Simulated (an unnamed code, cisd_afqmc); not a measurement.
Species: C2H3N, charge 0, singlet. C2H3N (acetonitrile, SMILES CC#N).
B3LYP-D3(BJ)/def2-TZVP minimum from the unnamed code:
```
C
H 1 1.0902
H 1 1.0902 2 108.78
H 1 1.0902 2 108.78 3 118.36
C 1 1.4544 2 110.15 3 -120.82
N 5 1.1493 3 150.78 1 180.00
```

Atomisation energy term by term, kcal/mol (programs: unnamed code, cisd_afqmc). Radicals and triplets start from unrestricted determinants; spin-orbit coupling is neglected. Cores are frozen in correlated methods. Rows without X2C or -DK are non-relativistic. AFQMC is phaseless with a CISD trial state; ± is one standard error, without the phaseless bias. Outlying blocks are dropped, and bars are widened where a walk drifts. Over all cases where full CI ran beside it in this data, AFQMC minus full CI had a median of +0.1 mEh and passed +0.4 mEh in a tenth of the cases. CBS(X,Y): correlation extrapolated as X^-3, Hartree-Fock from the larger set (Q,5: extrapolated as (X+1)exp(-9√X)). A bracket is a step between two methods taken in the basis named. 'core' is core correlation in cc-pwCVTZ, 'X2C' scalar relativity in cc-pVTZ-DK, both at CCSD(T). Where a partner has so few electrons that a lower coupled-cluster level is exact, that level stands in.

| term | basis | kcal/mol |
|---|---|---|
| Hartree-Fock | CBS(cc-pVQZ,cc-pV5Z) | 434.83 |
| CCSD correlation | CBS(cc-pVQZ,cc-pV5Z) | 165.86 |
| (T) | CBS(cc-pVQZ,cc-pV5Z) | 12.67 |
| CCSDT(Q) - CCSD(T) | cc-pVDZ | 0.76 |
| core correlation | cc-pwCVTZ | 2.90 |
| scalar relativity | X2C, cc-pVTZ-DK | -0.42 |
| minus zero-point energy | B3LYP-D3(BJ)/def2-TZVP, harmonic | -28.37 |
| sum: D0 |  | 588.2 |

The step beyond CCSD(T) by other levels: AFQMC/CISD in cc-pVDZ 0.52 ± 0.28 kcal/mol.
